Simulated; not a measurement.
Consider the formal loss of a carbene: `CCC(F)CF` → `CCCF` + `[CH]F`.

Gas-phase electronic energies from the program, PBE0-D4/def2-TZVP geometries. CCSD(T)/CBS is the MP2 limit (def2-TZVPP, def2-QZVPP) plus CCSD(T) − MP2 in def2-TZVPP, frozen cores. This one scheme is used for every species. Functionals use def2-TZVPP. Each species was taken in one conformer, which may not be the lowest.

Question: Is it downhill or uphill in electronic energy at CCSD(T)/CBS, and by how much? (Estimate.)

Answer: the program gave: Uphill: ΔE = +381.8 kJ/mol.

Question: What do these levels give: revPBE-D4, BLYP-D4, r2SCAN-D4, CAM-B3LYP-D4, revPBE, r2SCAN, BHLYP, LC-ωPBE, RPA@PBE/def2-TZVPP, SCS-MP2/def2-TZVPP, CCSD(T)/def2-TZVPP, MP2/def2-QZVPP? (Estimate.)

Answer: The calculation gave: revPBE-D4 382.0, BLYP-D4 364.3, r2SCAN-D4 402.7, CAM-B3LYP-D4 388.9, revPBE 360.9, r2SCAN 400.7, BHLYP 377.4, LC-ωPBE 400.2, RPA@PBE/def2-TZVPP 349.4, SCS-MP2/def2-TZVPP 383.9, CCSD(T)/def2-TZVPP 375.9, MP2/def2-QZVPP 405.7 kJ/mol.

Largest T1 diagnostic among the species: 0.018.

From BLYP to BHLYP (50 % exact exchange), in def2-TZVPP and without D4, ΔE moves by +27.8 kJ/mol. The D4 term adds +10.7 kJ/mol with B3LYP and +5.9 kJ/mol with PBE0; it sums over pairs of atoms, weighted by their polarisabilities, and B3LYP, whose exchange is more repulsive, gets the larger term. In def2-TZVPP, CCSD(T) changes the Hartree–Fock value by +39.9 kJ/mol (the triples alone add +2.7 kJ/mol) and MP2 changes it by +66.6 kJ/mol.

B3LYP here is the variant with VWN-RPA as its local correlation; programs differ in this.

Wall-clock times of runs on species here (3 to 14 atoms): BLYP-D4/def2-TZVPP single point (3 runs), 0.61 to 1.6 s each on 2 to 4 threads; PBE-D4/def2-TZVPP single point (3 runs), 0.75 to 1.9 s each on 2 to 4 threads; CCSD(T)/def2-QZVPP single point, 8.5 s on 2 threads; PBE0-D4/def2-TZVP vibrational analysis (3 runs), 5.5 s to 2.4 min each on 2 to 4 threads. They ran on Intel Xeon 6975P-C or Intel Xeon Platinum 8175M (where recorded). Some hosts were shared with other jobs. The program was a development build.
